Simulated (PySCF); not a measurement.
Removing an electron from `C=C=C(C)C`

Species: C₅H₈.
Cartesian coordinates in Å at the PBE0-D3(BJ)/def2-TZVP level; atoms count from 1:
```
atom  x, y, z in Å
C1     2.3149    0.5698    0.2828
C2     1.0607    0.2603    0.1271
C3    -0.1964   -0.0503   -0.0274
C4    -1.1509    0.8607   -0.7432
C5    -0.7600   -1.3354    0.5055
H6     2.6558    1.1245    1.1522
H7     3.0646    0.2851   -0.4498
H8    -0.6534    1.7576   -1.1099
H9    -1.9649    1.1615   -0.0755
H10   -1.6085    0.3432   -1.5927
H11   -1.5649   -1.1323    1.2196
H12    0.0022   -1.9336    1.0031
H13   -1.1936   -1.9281   -0.3065
```

Level: wB97X-D/aug-cc-pVTZ (PySCF). Frontier orbitals with their largest atomic shares (Löwdin; up to four atoms above 4 %):

```json
{"orbital": "HOMO−3", "ε (eV)": "-12.58", "main atoms": "C4 21 %, C5 21 %, C3 15 %, C2 8 %"}
{"orbital": "HOMO−2", "ε (eV)": "-12.11", "main atoms": "C5 24 %, C4 24 %, C3 15 %, H12 10 %"}
{"orbital": "HOMO−1", "ε (eV)": "-9.33", "main atoms": "C1 39 %, C2 31 %, C3 8 %, H6 6 %"}
{"orbital": "HOMO", "ε (eV)": "-8.69", "main atoms": "?"}
{"orbital": "LUMO", "ε (eV)": "0.86", "main atoms": "H9 14 %, H11 14 %, H10 14 %, H13 14 %"}
{"orbital": "LUMO+1", "ε (eV)": "1.05", "main atoms": "H7 31 %, H6 31 %, H10 6 %, H11 6 %"}
{"orbital": "LUMO+2", "ε (eV)": "1.14", "main atoms": "H8 22 %, H12 22 %, H9 11 %, H13 11 %"}
```

Q: What vertical ionisation energy does ΔSCF give, and how far is −ε(HOMO) from it?

A: ΔSCF: 8.89 eV (858 kJ/mol; threshold wavelength 139 nm); ⟨S²⟩ of the doublet left behind is 0.754, against 0.75 for a pure doublet. −ε(HOMO) is 8.69 eV, 0.20 eV below it. In exact Kohn–Sham theory the two would be equal; wB97X-D (range-separated hybrid) comes within 0.20 eV of that here.

Q: On which atoms does the HOMO lie?

A: C3 (outer carbon of cumulated double bonds) 30 %, C2 (central carbon of cumulated double bonds) 30 %, C1 (outer carbon of cumulated double bonds) 11 %, C5 (methyl carbon) 8 %, so no atom holds as much as 40 %. The HOMO−1 lies 0.64 eV lower.

Q: What kinetic energy would electrons from this vertical process carry with Lyman-α light (10.199 eV)?

A: 10.20 − 8.89 = 1.31 eV.

Q: How many of the 10 lowest singlet excitations (vertical TDDFT, same level) lie below the ionisation energy?

A: All 10; they run from 5.65 to 7.51 eV.

Q: What total energies stand behind the ΔSCF value?

A: E(N) = -195.28941 Eh and E(N − 1) = -194.96264 Eh at the same geometry, 0.32677 Eh apart.

Geometry: PBE0-D3(BJ)/def2-TZVP; no solvent, vibrations or thermal averaging.

wB97X-D is run here without its empirical dispersion term; that term would change no orbital, density or response property at a fixed geometry.

Run time: the TDDFT wB97X-D/aug-cc-pVTZ run behind this (13 atoms in its input) needed 2.6 min on 2 threads of Intel Xeon at 2.7 GHz, with a peak memory of 2.6 GiB. The host was shared with other jobs.
